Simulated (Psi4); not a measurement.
**C2H2 (acetylene) at CCSD(T)/aug-cc-pVDZ (sweep point 3)**

We compute a single-point energy of C2H2 (acetylene). The job is set up through a Python script.

Program for the calculation: Psi4 1.11.

### Step 1. The system as given

C2H2: 4 atoms, total charge 0, spin state singlet. SMILES: `C#C`. The shape is that of a PBE0-D4/def2-TZVP optimisation.

Bond lengths: C1–C2 1.197 Å, C1–H3 1.065 Å, C2–H4 1.065 Å. Angles: C1–C2–H4 180.0°, C2–C1–H3 180.0°.

### Step 2. A single-point energy at CCSD(T)/aug-cc-pVDZ (sweep point 3)

File c2h2.py:

```python
import psi4

psi4.set_memory('1600 MB')
psi4.set_num_threads(1)
psi4.set_output_file('output.dat', False)

geom = psi4.geometry("""
0 1
C      0.155500    -0.542100     0.200400
C     -0.155500     0.542100    -0.200400
H      0.432200    -1.506500     0.556900
H     -0.432200     1.506500    -0.556900
symmetry c1
""")

psi4.set_options({
    'basis': 'aug-cc-pVDZ',
    'scf_type': 'pk',
    'num_frozen_docc': 2,
    'guess': 'gwh',
})

e_tot = psi4.energy('ccsd(t)')
print(f'total energy {e_tot:.8f} hartree = {e_tot * 27.211386:.5f} eV')
```

The run is started by

```console
$ python c2h2.py
```

output.dat:

```text
Psi4 1.11 release

   => Loading Basis Set <=

    Name: AUG-CC-PVDZ
    Role: ORBITAL
    Keyword: BASIS

         ---------------------------------------------------------
                                   SCF
                              RHF Reference
                        1 Threads,   1525 MiB Core
         ---------------------------------------------------------

  ==> Geometry <==

    Molecular point group: c1
    Full point group: S2

    Geometry (in Angstrom), charge = 0, multiplicity = 1:

       Center              X                  Y                   Z               Mass
    ------------   -----------------  -----------------  -----------------  -----------------
         C           -0.000000000000    -0.598508830344    -0.000000000000    12.000000000000
         C            0.000000000000     0.598508830344     0.000000000000    12.000000000000
         H            0.000061830453    -1.663272886763    -0.000018297148     1.007825032230
         H           -0.000061830453     1.663272886763     0.000018297148     1.007825032230

  Running in c1 symmetry.

  Rotational constants: A = 3316188052.41457  B =      1.18939  C =      1.18939 [cm^-1]
  Rotational constants: A = 99416816742359.65625  B =  35656.97404  C =  35656.97403 [MHz]
  Nuclear repulsion =   24.845404811350292

  Charge       = 0
  Multiplicity = 1
  Electrons    = 14
  Nalpha       = 7
  Nbeta        = 7

  ==> Algorithm <==

  SCF Algorithm Type is PK.
  DIIS enabled.
  MOM disabled.
  Fractional occupation disabled.
  Guess Type is GWH.
  Energy threshold   = 1.00e-08
  Density threshold  = 1.00e-08
  Integral threshold = 1.00e-12

  ==> Primary Basis <==

  Basis Set: AUG-CC-PVDZ
    Blend: AUG-CC-PVDZ
    Number of shells: 28
    Number of basis functions: 64
    Number of Cartesian functions: 68
    Spherical Harmonics?: true
    Max angular momentum: 2

  ==> Integral Setup <==

  Using in-core PK algorithm.
   Calculation information:
      Number of atoms:                   4
      Number of AO shells:              28
      Number of primitives:             64
      Number of atomic orbitals:        68
      Number of basis functions:        64

      Integral cutoff                 1.00e-12
      Number of threads:                 1

  Performing in-core PK
  Using 4328480 doubles for integral storage.
  We computed 82621 shell quartets total.
  Whereas there are 82621 unique shell quartets.

  ==> DiskJK: Disk-Based J/K Matrices <==

    J tasked:                  Yes
    K tasked:                  Yes
    wK tasked:                  No
    Memory [MiB]:             1144
    Schwarz Cutoff:          1E-12

  Minimum eigenvalue in the overlap matrix is 3.4406070602E-05.
  Reciprocal condition number of the overlap matrix is 5.2324438313E-06.
    Using symmetric orthogonalization.

  ==> Pre-Iterations <==

  SCF Guess: Generalized Wolfsberg-Helmholtz applied to core Hamiltonian.

   -------------------------------------------------------
    Irrep   Nso     Nmo     Nalpha   Nbeta   Ndocc  Nsocc
   -------------------------------------------------------
     A         64      64       7       7       7       0
   -------------------------------------------------------
    Total      64      64       7       7       7       0
   -------------------------------------------------------

  ==> Iterations <==

                        Total Energy        Delta E     RMS |[F,P]|

   @RHF iter   1:   -75.79792250646182   -7.57979e+01   2.52933e-02 DIIS/ADIIS
   @RHF iter   2:   -76.72390546633704   -9.25983e-01   6.65439e-03 DIIS/ADIIS
   @RHF iter   3:   -76.82276164663291   -9.88562e-02   1.55844e-03 DIIS/ADIIS
   @RHF iter   4:   -76.82853882698274   -5.77718e-03   1.73173e-04 DIIS/ADIIS
   @RHF iter   5:   -76.82866500260015   -1.26176e-04   1.93166e-05 DIIS
   @RHF iter   6:   -76.82866699890212   -1.99630e-06   4.88372e-06 DIIS
   @RHF iter   7:   -76.82866713898252   -1.40080e-07   6.22654e-07 DIIS
   @RHF iter   8:   -76.82866714115266   -2.17014e-09   5.15285e-08 DIIS
   @RHF iter   9:   -76.82866714116271   -1.00471e-11   5.67590e-09 DIIS
  Energy and wave function converged.

  ==> Post-Iterations <==

    Orbital Energies [Eh]
    ---------------------

    Doubly Occupied:

       1A    -11.251840     2A    -11.247981     3A     -1.035572
       4A     -0.766285     5A     -0.680042     6A     -0.412349
       7A     -0.412349

    Virtual:

       8A      0.037534     9A      0.039861    10A      0.108569
      11A      0.108569    12A      0.120118    13A      0.120118
      14A      0.130519    15A      0.138873    16A      0.177872
      17A      0.232962    18A      0.232962    19A      0.260111
      20A      0.333933    21A      0.358128    22A      0.390160
      23A      0.390160    24A      0.427966    25A      0.427966
      26A      0.489568    27A      0.489568    28A      0.533877
      29A      0.542397    30A      0.574767    31A      0.597254
      32A      0.597254    33A      0.676616    34A      0.771036
      35A      0.771036    36A      0.833371    37A      0.851371
      38A      0.851371    39A      0.863597    40A      0.863597
      41A      0.990480    42A      1.188181    43A      1.188181
      44A      1.256201    45A      1.400350    46A      1.559583
      47A      1.559583    48A      1.650596    49A      1.653332
      50A      1.653332    51A      1.678443    52A      1.905448
      53A      1.905448    54A      1.940690    55A      1.940690
      56A      2.161997    57A      2.161997    58A      2.493623
      59A      2.576140    60A      2.635226    61A      2.796334
      62A      2.796334    63A      3.889134    64A      4.059575

    Final Occupation by Irrep:
              A
    DOCC [     7 ]
    NA   [     7 ]
    NB   [     7 ]

  @RHF Final Energy:   -76.82866714116271

   => Energetics <=

    Nuclear Repulsion Energy =             24.8454048113502921
    One-Electron Energy =                -151.7353097397405008
    Two-Electron Energy =                  50.0612377872274976
    Total Energy =                        -76.8286671411627111

Computation Completed

Properties will be evaluated at   0.000000,   0.000000,   0.000000 [a0]

Properties computed using the SCF density matrix

 Multipole Moments:

 ------------------------------------------------------------------------------------
     Multipole            Electronic (a.u.)      Nuclear  (a.u.)        Total (a.u.)
 ------------------------------------------------------------------------------------

 L = 1.  Multiply by 2.5417464519 to convert [e a0] to [Debye]
 Dipole X            :          0.0000000            0.0000000            0.0000000
 Dipole Y            :         -0.0000000            0.0000000           -0.0000000
 Dipole Z            :          0.0000000            0.0000000            0.0000000
 Magnitude           :                                                    0.0000000

 ------------------------------------------------------------------------------------

	total time  =          1 seconds =       0.02 minutes
 MINTS: Wrapper to libmints.

   Calculation information:
      Number of threads:                 1
      Number of atoms:                   4
      Number of AO shells:              28
      Number of SO shells:              28
      Number of primitives:             64
      Number of atomic orbitals:        68
      Number of basis functions:        64

      Number of irreps:                  1
      Integral cutoff                 1.00e-12
      Number of functions per irrep: [  64 ]

 OEINTS: Overlap, kinetic, potential, dipole, and quadrupole integrals
         stored in file 35.

      Computing two-electron integrals...done
      Computed 1573410 non-zero two-electron integrals.
        Stored in file 33.

	Wfn Parameters:
	--------------------
	Wavefunction         = CCSD_T
	Number of irreps     = 1
	Number of MOs        = 64
	Number of active MOs = 62
	AO-Basis             = NONE
	Semicanonical        = false
	Reference            = RHF
	Print Level          = 1

	IRREP	# MOs	# FZDC	# DOCC	# SOCC	# VIRT	# FZVR
	-----	-----	------	------	------	------	------
	 A	   64	    2	    5	    0	    57	    0
	Transforming integrals...
	IWL integrals will be deleted.
	(OO|OO)...
	Presorting SO-basis two-electron integrals.
	Sorting File: SO Ints (nn|nn) nbuckets = 1
	Constructing frozen core operators
	Starting first half-transformation.
	Sorting half-transformed integrals.
	First half integral transformation complete.
	Starting second half-transformation.
	Two-electron integral transformation complete.
	(OO|OV)...
	Starting second half-transformation.
	Two-electron integral transformation complete.
	(OO|VV)...
	Starting second half-transformation.
	Two-electron integral transformation complete.
	(OV|OO)...
	Starting first half-transformation.
	Sorting half-transformed integrals.
	First half integral transformation complete.
	Starting second half-transformation.
	Two-electron integral transformation complete.
	(OV|OV)...
	Starting second half-transformation.
	Two-electron integral transformation complete.
	(OV|VV)...
	Starting second half-transformation.
	Two-electron integral transformation complete.
	(VV|OO)...
	Starting first half-transformation.
	Sorting half-transformed integrals.
	First half integral transformation complete.
	Starting second half-transformation.
	Two-electron integral transformation complete.
	(VV|OV)...
	Starting second half-transformation.
	Two-electron integral transformation complete.
	(VV|VV)...
	Starting second half-transformation.
	Two-electron integral transformation complete.
	Frozen core energy     =    -76.48238440214222

	Size of irrep 0 of <ab|cd> integrals:     10.556 (MW) /     84.448 (MB)
	Total:                                    10.556 (MW) /     84.448 (MB)

	Size of irrep 0 of <ia|bc> integrals:      0.926 (MW) /      7.408 (MB)
	Total:                                     0.926 (MW) /      7.408 (MB)

	Size of irrep 0 of tijab amplitudes:       0.081 (MW) /      0.650 (MB)
	Total:                                     0.081 (MW) /      0.650 (MB)

	Nuclear Rep. energy          =     24.84540481135029
	SCF energy                   =    -76.82866714116271
	One-electron energy          =    -43.77018130824497
	Two-electron energy          =     18.57849375787433
	Reference energy             =    -76.82866714116257

	total time  =          1 seconds =       0.02 minutes
            **************************
            *                        *
            *        CCENERGY        *
            *                        *
            **************************

    Nuclear Rep. energy (wfn)     =   24.845404811350292
    SCF energy          (wfn)     =  -76.828667141162711
    Reference energy    (file100) =  -76.828667141162569

    Input parameters:
    -----------------
    Wave function   =     CCSD_T
    Reference wfn   =     RHF
    Brueckner       =     No
    Memory (Mbytes) =     1600.0
    Maxiter         =     50
    R_Convergence   =     1.0e-07
    E_Convergence   =     1.0e-06
    Restart         =     Yes
    DIIS            =     Yes
    AO Basis        =     NONE
    ABCD            =     NEW
    Cache Level     =     2
    Cache Type      =     LOW
    Print Level     =     1
    Num. of threads =     1
    # Amps to Print =     10
    Print MP2 Amps? =     No
    Analyze T2 Amps =     No
    Print Pair Ener =     No
    Local CC        =     No
    SCS-MP2         =     False
    SCSN-MP2        =     False
    SCS-CCSD        =     False

MP2 correlation energy -0.2619560897993908
                Solving CC Amplitude Equations
                ------------------------------
  Iter             Energy              RMS        T1Diag      D1Diag    New D1Diag    D2Diag
  ----     ---------------------    ---------   ----------  ----------  ----------   --------
     0        -0.261956089799391    0.000e+00    0.000000    0.000000    0.000000    0.160254
     1        -0.267462289124961    5.094e-02    0.009332    0.019680    0.019680    0.163692
     2        -0.275945961848851    2.113e-02    0.010223    0.021277    0.021277    0.174126
     3        -0.277917077631703    8.796e-03    0.011680    0.024282    0.024282    0.179499
     4        -0.278201580877676    2.855e-03    0.011812    0.024549    0.024549    0.181545
     5        -0.278243207368232    6.140e-04    0.011815    0.024568    0.024568    0.181908
     6        -0.278242664186856    1.683e-04    0.011799    0.024540    0.024540    0.181941
     7        -0.278244620147666    3.795e-05    0.011795    0.024534    0.024534    0.181949
     8        -0.278245098552988    1.149e-05    0.011794    0.024533    0.024533    0.181952
     9        -0.278244938204571    2.816e-06    0.011794    0.024533    0.024533    0.181952
    10        -0.278244960638970    7.108e-07    0.011794    0.024533    0.024533    0.181952
    11        -0.278244970826578    1.966e-07    0.011794    0.024533    0.024533    0.181952
    12        -0.278244973464875    5.647e-08    0.011794    0.024533    0.024533    0.181952

    Iterations converged.

    Largest TIA Amplitudes:
              3  29         0.0181621096
              4  30         0.0181621068
              3  41         0.0077709510
              4  42        -0.0077709100
              4   4        -0.0077432026
              3   5         0.0077432020
              3  49         0.0068114103
              4  48        -0.0068114102
              2  13         0.0059473470
              3  26         0.0052862402

    Largest TIjAb Amplitudes:
      3   3   9   9        -0.0659095867
      4   4  10  10        -0.0659095860
      3   4   9  10        -0.0393479332
      4   3  10   9        -0.0393479332
      4   4   2  10         0.0378453383
      4   4  10   2         0.0378453383
      3   3   3   9        -0.0378453378
      3   3   9   3        -0.0378453378
      3   3   9  18        -0.0262175347
      3   3  18   9        -0.0262175347

    SCF energy       (wfn)                    =  -76.828667141162711
    Reference energy (file100)                =  -76.828667141162569

    Opposite-spin MP2 correlation energy      =   -0.198868534539076
    Same-spin MP2 correlation energy          =   -0.063087555260315
    Singles MP2 correlation energy            =   -0.000000000000000
    MP2 correlation energy                    =   -0.261956089799391
      * MP2 total energy                      =  -77.090623230961967

    Opposite-spin CCSD correlation energy     =   -0.224231715729934
    Same-spin CCSD correlation energy         =   -0.054013257734941
    Singles CCSD correlation energy           =    0.000000000000000
    CCSD correlation energy                   =   -0.278244973464875
      * CCSD total energy                     =  -77.106912114627448

            **************************
            *                        *
            *        CCTRIPLES       *
            *                        *
            **************************

    Wave function   =    CCSD_T
    Reference wfn   =      RHF

    Nuclear Rep. energy (wfn)                =   24.845404811350292
    SCF energy          (wfn)                =  -76.828667141162711
    Reference energy    (file100)            =  -76.828667141162569
    CCSD energy         (file100)            =   -0.278244973464875
    Total CCSD energy   (file100)            =  -77.106912114627448

    Number of ijk index combinations:               35
    Approx. words needed per explicit thread:          740772
    Number of threads for explicit ijk threading:    1

    MKL num_threads set to 1 for explicit threading.

    (T) energy                                =   -0.012112911043939
      * CCSD(T) total energy                  =  -77.119025025671391
```

On the terminal:

```text
total energy -77.11902503 hartree = -2098.51556 eV
```

It took 4.2 s on 1 thread of INTEL XEON PLATINUM 8581C at 2.30GHz (Emerald Rapids), shared host; peak memory 0.35 GiB.

### Step 3. Outcome

Level: CCSD(T)/aug-cc-pVDZ (sweep point 3), 2 core orbitals frozen.

| quantity | value |
| --- | --- |
| total energy | -77.11903 Eh |
| HOMO energy (Hartree–Fock orbitals) | -11.22 eV |
| LUMO energy (Hartree–Fock orbitals) | 1.02 eV |
| HOMO–LUMO gap (Hartree–Fock orbitals) | 12.24 eV |
| correlation energy (2 core orbitals frozen) | -290.4 mEh |
| (T) correction | -12.11 mEh |
| T1 diagnostic | 0.012 |

In words: The triples make up 4.2 % of the correlation energy.
